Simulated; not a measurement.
# Trigonal (grey) selenium under revPBE: structure, energy and stiffness

Aim: take selenium in the trigonal (grey) selenium structure, relax it, solve it on a dense k-mesh, switch on spin-orbit coupling, then scale the cell to 7 volumes from 88 to 112 % of the relaxed one and try a fit of the equation of state. The k-meshes are 5×5×4 for the relaxation; 6×6×6 for the dense run; 4×4×5 for spin-orbit coupling; 6×6×6 for the volumes. The starting cell is the deposited one, from the Crystallography Open Database.

Method: DFT revPBE, plane waves (420 eV) with PAW, scalar-relativistic; the PAW data stem from PBE, with regenerated cores.

## Step 1: Starting point

It takes space group P3_121 (No. 152, trigonal). Conventional cell: a = 4.366 Å, b = 4.366 Å, c = 4.954 Å, α = 90.00°, β = 90.00°, γ = 120.00°. Se (site symmetry 2) is surrounded by 2 Se at 2.37 Å.

Coordinates:

```cif
data_structure
_symmetry_space_group_name_H-M 'P3_121'
_symmetry_Int_Tables_number 152
_cell_length_a 4.3662
_cell_length_b 4.3662
_cell_length_c 4.9536
_cell_angle_alpha 90.000
_cell_angle_beta 90.000
_cell_angle_gamma 120.000
_cell_volume 81.78
loop_
_atom_site_label
_atom_site_type_symbol
_atom_site_symmetry_multiplicity
_atom_site_Wyckoff_symbol
_atom_site_fract_x
_atom_site_fract_y
_atom_site_fract_z
_atom_site_occupancy
Se1 Se 3 a 0.22540 0.00000 0.33333 1
```

## Step 2: Relaxing cell and atoms

Input file input.yaml:

```yaml
crystal:
  lattice:
    - [4.3661999489, 0.0, 0.0]
    - [-2.1830999745, 3.7812400738, 0.0]
    - [0.0, 0.0, 4.9536]
  atoms:
    - { symbol: Se, position: [0.2254, 0.0, 0.3333333333] }
    - { symbol: Se, position: [0.0, 0.2254, 0.6666666667] }
    - { symbol: Se, position: [0.7746, 0.7746, 0.0] }
hamiltonian:
  xc: revpbe
  pseudopotentials:
    kind: paw
    paw:
      Se: "pseudopotentials/Se.paw"
basis:
  ecutwfc: 420
  fft_grid_basis: typed
kpoints:
  mp_grid: { grid: [5, 5, 4], shift: [0, 0, 0] }
magnetization:
  spin_polarized: false
scf:
  occupations: { method: fermi_dirac, width: 0.05 }
relax:
  max_steps: 60
  f_tol: 0.01
  cell: {}
```

The log of the run, cut to the lines that bear on the results:

```text
[...]
Pseudopotentials: kind: paw
Pseudopotential: Se, paw, valence charge 16, recommended cutoff 420 eV (normal), <dir>
Functional definition: revPBE
[...]
Crystal: 3 atoms, lattice volume = 81.782 Å³
Basis set: ecut = 420 eV, 1583 PW (Γ), exchange–correlation on 60×60×72 points (8 copies of the dense FFT grid, shifted against one another)
Bands: 29, of which v1, the nominal top of the filled ones, is band 24 counted from 1 (23 counted from 0)
Symmetry: 6 space group operations
Space group: P3121 (ITA 152), of the structure as read, at distance tolerance 4.3e-5 Å
k-points: 17 of 100 (time reversal used)
[...]
SCF iter   1: F=—  HF=-16420.077131 eV  |F-HF|=—  |Δ(HF+E_count)|=         —  Δρ=1.72e-3  dr2=2.09e-3  ethr=1.77e-3  ⟨swp⟩=5.9  Hψ=2074  notcnv=0
[...]
relax step   1: F+E_penalty+E_count = -16420.07838938 eV  Δ(F+E_penalty+E_count) = +0.000e0 eV  max|allowed force component| = 3.949e-1 eV/Å  Δτ_max = 0.0000 Å  P = +4.051 GPa  Ω = 81.782 Å³  (6 SCF iters, dr2 threshold 1.00e-7 eV, accepted)
[...]
relax step   6: F+E_penalty+E_count = -16420.26658611 eV  Δ(F+E_penalty+E_count) = -2.617e-3 eV  max|allowed force component| = 5.711e-3 eV/Å  Δτ_max = 0.0121 Å  P = +0.039 GPa  Ω = 112.286 Å³  energy of the carried Pulay correction = -1.077e-3 eV  (5 SCF iters, dr2 threshold 3.00e-7 eV, accepted)
[...]
relax step  23: F+E_penalty+E_count = -16420.35502904 eV  Δ(F+E_penalty+E_count) = -1.618e-3 eV  max|allowed force component| = 1.129e-3 eV/Å  Δτ_max = 0.0000 Å  P = +0.014 GPa  Ω = 175.453 Å³  stress off target by 2.20e-2 GPa  SCF on the basis re-selected at this cell (its energy is not [...]
SCF converged after 10 iterations
Free energy (F): -16420.355029 eV
[...]
E sigma→0 (E₀):  -16420.355029 eV
Fermi energy:    0.818720 eV
[...]
--- Forces (eV/Å), atoms counted from 1 ---
  atom   1  Se    -0.00112940    -0.00000000    -0.00000000
  atom   2  Se     0.00056470    -0.00097809    -0.00000000
  atom   3  Se     0.00056470     0.00097809    -0.00000000
[...]
--- Stress (GPa, compression-positive) ---
        0.022005       0.000000       0.000000
        0.000000       0.022005      -0.000000
        0.000000      -0.000000      -0.001553
  P = ⅓ Tr σ = 0.0142 GPa (0.142 kbar)
--- Relaxed structure (20 steps of the walk, 17 accepted, 3 SCFs on fresh bases) ---
  F+E_penalty+E_count = -16420.35502904 eV   max|allowed force component| = 1.129e-3 eV/Å   (the final SCF, on the basis selected at the relaxed cell)
  cell:  # Å, volume = 175.4529 Å³
    - [6.371692147271531, 4.212678028552588e-11, 7.541289960661496e-17]
    - [-3.185846073672249, 5.518047264609901, -3.7706449803739263e-17]
    - [8.555845904009922e-17, 1.3482193275007584e-32, 4.990228232914499]
  atoms:
    - { symbol: Se, position: [0.15332833385029163, -2.0165719394606393e-18, 0.33333333333333326] }
    - { symbol: Se, position: [-8.951934803944793e-18, 0.1533283338502916, 0.6666666666666665] }
    - { symbol: Se, position: [0.8466716661497085, 0.8466716661497086, 1.1754555940762642e-18] }
```

Run time: 2.2 min. Hardware: 1 thread of an x86-64 CPU, shared host; peak memory 0.6 GiB.

The steps of the relaxation:

| step | energy change (meV/atom) | largest force (eV/Å) | pressure (GPa) | volume (Å³/atom) | accepted |
| --- | --- | --- | --- | --- | --- |
| 1 | 0.00 | 0.3949 | 4.05 | 27.261 | yes |
| 2 | -37.59 | 0.0304 | 0.19 | 31.318 | yes |
| 3 | -46.98 | 0.1091 | -0.02 | 32.743 | yes |
| 4 | -59.10 | 0.0222 | 0.33 | 35.268 | yes |
| 5 | -61.86 | 0.1475 | 0.34 | 37.993 | yes |
| 6 | -62.73 | 0.0057 | 0.04 | 37.429 | yes |
| 7 | -62.70 | 0.0175 | -0.01 | 37.650 | no |
| 8 | -62.75 | 0.0005 | 0.00 | 37.576 | yes |
| 9 | -68.66 | 0.0035 | 0.33 | 37.576 | yes |
| 10 | -72.92 | 0.0101 | 0.29 | 39.183 | yes |
| 11 | -78.13 | 0.0324 | 0.29 | 41.539 | yes |
| 12 | -83.20 | 0.0570 | 0.25 | 44.808 | yes |
| 13 | -85.46 | 0.0093 | 0.01 | 48.014 | yes |
| 14 | -85.39 | 0.0482 | 0.08 | 48.624 | no |
| 15 | -85.47 | 0.0048 | -0.01 | 48.353 | yes |
| 16 | -87.63 | 0.0068 | 0.09 | 48.353 | yes |
| 17 | -88.99 | 0.0002 | 0.09 | 50.089 | yes |
| 18 | -90.49 | 0.0275 | 0.10 | 52.857 | yes |
| 19 | -91.56 | 0.0377 | 0.08 | 56.586 | yes |
| 20 | -91.65 | 0.0135 | 0.01 | 58.761 | yes |
| 21 | -91.67 | 0.0235 | -0.03 | 58.213 | no |
| 22 | -91.67 | 0.0000 | 0.00 | 58.484 | yes |
| 23 | -92.21 | 0.0011 | 0.01 | 58.484 | yes |

Steps that repeat a cell are solved on a basis chosen anew, so their changes of energy are no gain of the relaxation.

The cell of the run, before and after:

|  | before | after | change |
| --- | --- | --- | --- |
| a (Å) | 4.366 | 6.372 | +45.9 % |
| b (Å) | 4.366 | 6.372 | +45.9 % |
| c (Å) | 4.954 | 4.990 | +0.7 % |
| volume (Å³/atom) | 27.261 | 58.484 | +114.5 % |
| shortest distance (Å) | 2.373 | 2.373 | +0.0 % |
| space group (spins left aside) | P3_121 | P3_121 | same |

Without a dispersion term the weakly bound parts drift apart on a nearly flat energy curve, so this spacing is not a real equilibrium.

## Step 3: Single point on a dense mesh

Input file input.yaml:

```yaml
crystal:
  lattice:
    - [6.3716921473, 0.0, 0.0]
    - [-3.1858460737, 5.5180472646, 0.0]
    - [0.0, 0.0, 4.9902282329]
  atoms:
    - { symbol: Se, position: [0.1533283339, 1.0, 0.3333333333] }
    - { symbol: Se, position: [1.0, 0.1533283339, 0.6666666667] }
    - { symbol: Se, position: [0.8466716661, 0.8466716661, 0.0] }
hamiltonian:
  xc: revpbe
  pseudopotentials:
    kind: paw
    paw:
      Se: "pseudopotentials/Se.paw"
basis:
  ecutwfc: 420
  fft_grid_basis: typed
kpoints:
  mp_grid: { grid: [6, 6, 6], shift: [0, 0, 0] }
magnetization:
  spin_polarized: false
scf:
  occupations: { method: fermi_dirac, width: 0.05 }
```

The log of the run, cut to the lines that bear on the results:

```text
[...]
[... 3 set-up lines as earlier in the session ...]
[...]
Crystal: 3 atoms, lattice volume = 175.453 Å³
Basis set: ecut = 420 eV, 3437 PW (Γ)
Bands: 28, of which v1, the nominal top of the filled ones, is band 24 counted from 1 (23 counted from 0)
[... 1 set-up line as earlier in the session ...]
Space group: P3121 (ITA 152), of the structure as read, at distance tolerance 5.6e-5 Å
k-points: 34 of 216 (time reversal used)
[...]
SCF iter   1: F=—  HF=-16420.355333 eV  |F-HF|=—  |Δ(HF+E_count)|=         —  Δρ=1.75e-3  dr2=5.04e-3  ethr=1.77e-3  ⟨swp⟩=6.4  Hψ=4123  notcnv=0
[...]
SCF iter   6: F=-16420.359544 eV  HF=-16420.359544 eV  |F-HF|=4.61e-8  |Δ(HF+E_count)|=   1.26e-6  Δρ=3.63e-6  dr2=4.13e-8  ethr=2.08e-10  ⟨swp⟩=2.0  Hψ=2856  notcnv=0
[...]
SCF converged after 6 iterations
Free energy (F): -16420.359544 eV
[...]
E sigma→0 (E₀):  -16420.359544 eV
Fermi energy:    0.831715 eV
[...]
```

It took 14 s on 1 thread of an x86-64 CPU, shared host; peak memory 0.6 GiB.

## Step 4: Spin-orbit coupling switched on

input.yaml: that of step 3 with these lines changed.

```diff
@@ -12,3 +12,3 @@
   pseudopotentials:
-    kind: paw
+    kind: paw_fr
     paw:
@@ -19,5 +19,6 @@
 kpoints:
-  mp_grid: { grid: [6, 6, 6], shift: [0, 0, 0] }
+  mp_grid: { grid: [4, 4, 5], shift: [0, 0, 0] }
 magnetization:
-  spin_polarized: false
+  noncollinear: true
+  spin_orbit: true
 scf:
```

The log of the run, cut to the lines that bear on the results:

```text
[...]
Pseudopotentials: kind: paw_fr
Pseudopotential: Se, paw_fr, valence charge 16, recommended cutoff 420 eV (normal), <dir>
[... 1 set-up line as earlier in the session ...]
[...]
non-collinear run that drives no moment, with spin-orbit: no starting moment large enough to seed its density (crystal.atoms[].spin), no starting occupations that ask for one, no magnetisation constraint and no magnetic field, so the semilocal B_xc is pinned to zero
Crystal: 3 atoms, lattice volume = 175.453 Å³
Basis set: ecut = 420 eV, 3437 PW (Γ)
Bands: 58, of which v1, the nominal top of the filled ones, is band 48 counted from 1 (47 counted from 0)
Symmetry: 6 space group operations + 6 with time reversal
Magnetic group: BNS 152.34 (UNI 1264), of the structure as read, at distance tolerance 5.6e-5 Å
k-points: 14 of 80 (time reversal used)
Projection manifold: j_resolved (fully-relativistic pseudo-atomic orbitals)
[...]
spin=Noncollinear: Resta preconditioning applied to the charge; magnetization (m_x, m_y, m_z) channels mix plain (no charge-response kernel on spin).
[...]
SCF iter   8: F=-16420.860636 eV  HF=-16420.860636 eV  |F-HF|=2.54e-8  |Δ(HF+E_count)|=   4.03e-7  Δρ=1.90e-6  dr2=1.23e-8  dr2_m=0.00e0 (ungated)  ethr=2.08e-10  |M|=0.00e0 ∫|m|=0.00e0 μB  |m|>n=0.0e0 m-floor=0.0e0 τ_xc=0.0e0  ⟨swp⟩=3.0  Hψ=1592  notcnv=0
[...]
SCF converged after 8 iterations
Magnetization: |M| = 0.0000 μB,  M = (+0.0000, +0.0000, +0.0000) μB
Absolute magnetization: 0.0000 μB (∫|m|)
  site 0: m = (+0.0000, +0.0000, +0.0000) μB, |m| = 0.0000 μB  (R = 0.98 Å)
  site 1: m = (+0.0000, +0.0000, +0.0000) μB, |m| = 0.0000 μB  (R = 0.98 Å)
  site 2: m = (+0.0000, +0.0000, +0.0000) μB, |m| = 0.0000 μB  (R = 0.98 Å)
Free energy (F): -16420.860636 eV
[...]
E sigma→0 (E₀):  -16420.860636 eV
Fermi energy:    0.889838 eV
[...]
```

Wall time 26 s (1 thread of an x86-64 CPU, shared host); peak memory 0.8 GiB.

With and without spin-orbit coupling:

|  | scalar-relativistic | with spin-orbit coupling |
| --- | --- | --- |
| k-mesh | 6×6×6 | 4×4×5 |
| gap on the mesh | 1.89 eV | 1.92 eV |

The meshes differ, so small differences between the columns need not come from spin-orbit coupling.

## Step 5: Volume × 0.88

Input file input.yaml:

```yaml
crystal:
  lattice:
    - [6.1058904555, 0.0, 0.0]
    - [-3.0529452278, 5.2878562472, 0.0]
    - [0.0, 0.0, 4.7820557293]
  atoms:
    - { symbol: Se, position: [0.1533283339, 1.0, 0.3333333333] }
    - { symbol: Se, position: [1.0, 0.1533283339, 0.6666666667] }
    - { symbol: Se, position: [0.8466716661, 0.8466716661, 0.0] }
hamiltonian:
  xc: revpbe
  pseudopotentials:
    kind: paw
    paw:
      Se: "pseudopotentials/Se.paw"
basis:
  ecutwfc: 420
  fft_grid_basis: typed
kpoints:
  mp_grid: { grid: [6, 6, 6], shift: [0, 0, 0] }
magnetization:
  spin_polarized: false
scf:
  occupations: { method: fermi_dirac, width: 0.05 }
output:
  stress: true
```

The log of the run, cut to the lines that bear on the results:

```text
[...]
[... 3 set-up lines as earlier in the session ...]
[...]
Crystal: 3 atoms, lattice volume = 154.399 Å³
Basis set: ecut = 420 eV, 2997 PW (Γ)
Bands: 28, of which v1, the nominal top of the filled ones, is band 24 counted from 1 (23 counted from 0)
[... 1 set-up line as earlier in the session ...]
Space group: P3121 (ITA 152), of the structure as read, at distance tolerance 5.4e-5 Å
k-points: 34 of 216 (time reversal used)
[...]
SCF iter   1: F=—  HF=-16420.148533 eV  |F-HF|=—  |Δ(HF+E_count)|=         —  Δρ=1.81e-3  dr2=3.92e-3  ethr=1.77e-3  ⟨swp⟩=6.4  Hψ=4145  notcnv=0
[...]
SCF iter   6: F=-16420.152551 eV  HF=-16420.152551 eV  |F-HF|=7.19e-8  |Δ(HF+E_count)|=   2.10e-6  Δρ=3.80e-6  dr2=3.19e-8  ethr=2.08e-10  ⟨swp⟩=3.0  Hψ=3975  notcnv=0
[...]
SCF converged after 6 iterations
Free energy (F): -16420.152551 eV
[...]
E sigma→0 (E₀):  -16420.152551 eV
Fermi energy:    1.859002 eV
[...]
--- Stress (GPa, compression-positive) ---
        2.574840      -0.000000      -0.000000
        0.000000       2.574840      -0.000000
       -0.000000      -0.000000       5.396773
  P = ⅓ Tr σ = 3.5155 GPa (35.155 kbar)
```

It took 9.6 s on 1 thread of an x86-64 CPU, shared host; peak memory 0.59 GiB.

(Part 1 of 2 ends here.)
